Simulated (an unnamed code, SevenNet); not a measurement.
## Volume per atom of rutile GeO2 at several levels of theory

No measured value is used here.

```csv
level (code),value (Å³/atom)
SevenNet-l3i5,9.73
LDA (unnamed code),9.16
PBE (unnamed code),___
PBE-D4 (unnamed code),9.55
r²SCAN+rVV10 (unnamed code),9.25
HSE06 (unnamed code),___
```

### Question
Some entries are withheld; supply them.

### Answer

- PBE (unnamed code), value (Å³/atom): 9.75
- HSE06 (unnamed code), value (Å³/atom): 9.27

Cutoffs and k meshes differ between the levels. The unnamed code's density-functional and Hartree–Fock values are scalar-relativistic unless marked +SOC, with PAW data made under PBE.

Machine-learned potentials (SevenNet-l3i5) are trained on DFT data: a solid inside that data is no test of them.
